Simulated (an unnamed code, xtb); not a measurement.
# Ranking isomers of C3H4N−

15 gas-phase structures of C3H4N−, found in a search over its isomers (lower ones may exist). Each was relaxed with GFN2-xTB; where two conformers were screened, the lower at r2SCAN-D4/def2-SVPD//GFN2-xTB is listed:

A. `CC#C[NH-]`, a singlet
B. a singlet given by its coordinates
C. `C=CC=[N-]`, a singlet
D. `C=C1C[N-]1`, a singlet
E. `C1[C-]2CN12`, a singlet
F. `C1=N[CH-]C1`, a singlet
G. `[NH-]C1=CC1`, a singlet
H. a singlet given by its coordinates
I. `[CH2-]CC#N`, a singlet
J. `CC=C=[N-]`, a singlet
K. `C1=C[N-]C1`, a singlet
L. `[C-]#[N+][CH-]C`, a singlet
M. `[N-]=C1CC1`, a singlet
N. `C=C=C[NH-]`, a singlet
O. `C=C=N[CH2-]`, a singlet

B (Å):

```yaml
atoms:
  - { symbol: C, position_ang: [-3.0950, 2.0760, -1.5382] }
  - { symbol: C, position_ang: [-2.7487, 1.0422, -0.9627] }
  - { symbol: C, position_ang: [-1.2950, -0.7725, -0.7537] }
  - { symbol: N, position_ang: [-2.5884, -0.1969, -0.6257] }
  - { symbol: H, position_ang: [-3.2393, 3.1241, -1.3862] }
  - { symbol: H, position_ang: [-0.8469, -0.7005, -1.7752] }
  - { symbol: H, position_ang: [-1.3605, -1.8472, -0.5131] }
  - { symbol: H, position_ang: [-0.5213, -0.3458, -0.0633] }
```

Close contacts (Å): C1–C2 1.23, C2–N4 1.29, C3–N4 1.42, C1–H5 1.07, C3–H6 1.12, C3–H7 1.10, C3–H8 1.12.

H (Å):

```xyz
8

C    -0.7600   -0.1169    0.4832
C    -0.2248    0.5399   -0.6228
C     1.0293    1.0605   -0.7846
N    -1.4209    0.1372    1.5350
H     1.6858    1.2182    0.0620
H    -1.6782    1.1495    1.6876
H     1.4860    1.1760   -1.7634
H    -0.7909    0.3456   -1.5440
```

Close contacts (Å): C1–C2 1.39, C1–N4 1.27, C2–C3 1.37, C2–H8 1.10, C3–H5 1.08, C3–H7 1.09, N4–H6 1.06.

Problem. Which do you expect lowest at r2SCAN-D4/def2-SVPD//GFN2-xTB, and how would the others follow?

Solution. Calculated order at r2SCAN-D4/def2-SVPD//GFN2-xTB: J (0.0), I (26.5), D (26.5), A (27.1), L (29.3), C (30.8), N (31.2), B (31.3), O (34.3), G (37.3), H (39.6), K (41.0), M (44.8), F (49.6), E (66.9) kcal/mol. Less than 1 kcal/mol parts I and D; D and A; C and N; N and B, so the order within those pairs means little.

Energies above the lowest of each column, in kcal/mol; the last columns are at r2SCAN-D4/def2-SVPD geometries and were run for some of them only (a dash: not run or not comparable):

```
structure  GFN2-xTB  HF/STO-3G  r2SCAN-D4/def2-SVPD//GFN2-xTB  r2SCAN-D4/def2-SVPD  CCSD(T)/def2-SVPD + ΔMP2/def2-TZVPPD
        J       0.0        0.0                            0.0                  0.0                                   0.0
        I      25.1       38.4                           26.5                 25.1                                  21.4
        D      11.0       35.2                           26.5                 26.8                                  31.8
        A      21.9       49.7                           27.1                    –                                     –
        L      33.9       33.7                           29.3                    –                                     –
        C      30.6       49.2                           30.8                    –                                     –
        N      27.3       64.9                           31.2                    –                                     –
        B      20.8       52.8                           31.3                    –                                     –
        O      23.0       63.1                           34.3                    –                                     –
        G      26.6       61.3                           37.3                    –                                     –
        H      35.2       71.3                           39.6                    –                                     –
        K      19.5       50.6                           41.0                    –                                     –
        M      21.5       40.2                           44.8                    –                                     –
        F      33.2       59.3                           49.6                    –                                     –
        E      36.7       56.9                           66.9                    –                                     –
```

Every level run on J puts it lowest or level with the lowest. Flexible structures stand in one conformer each, not always the lowest. Frequencies (r2SCAN-D4/def2-SVPD) were run for D, I, J alone. ΔMP2 is the change of the MP2 energy from the smaller to the larger basis.

Over these structures GFN2-xTB departs from r2SCAN-D4/def2-SVPD//GFN2-xTB by 7.9 kcal/mol on average once a common shift is removed. The r2SCAN-D4/def2-SVPD//GFN2-xTB energy: about 1.4 s on a shared host (unnamed code, xtb 6.7.1).

Hardware used for the timed runs behind this: 2 threads of Intel Xeon Platinum 8259CL (Skylake/Cascade Lake). The machines were shared with other jobs. The unnamed code was a development build.
